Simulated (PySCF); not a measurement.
Ligand series Mo(CO)5L. Gas-phase values, no solvent. One relaxed conformer stands for each flexible species; it need not be the lowest. Multiplicities are imposed; where one is given, others were not computed. Strings in code marks are SMILES.

The numbers are results of PBE-D3(BJ)/def2-TZVP // BP86-D3(BJ)/def2-SVP (PySCF), not measurements. All candidates: neutral, multiplicity 1. 

| Property | Result |
|---|---|
| HOMO–LUMO gap | 5.11 eV |
| dipole moment | 0.35 D |
| HOMO | -4.79 eV |

Question: Which member has these values?
A) [Mo(CO)6]
B) `C=C`
C) [Mo(CO)5(CNH)]
D) `CN(C)C`

Answer: D, `CN(C)C`. The others give [Mo(CO)5(CNH)]: 3.41 eV, 4.55 D, -5.93 eV; `C=C`: 5.66 eV, 0.00 D, -6.70 eV; [Mo(CO)6]: 3.57 eV, 0.00 D, -6.51 eV
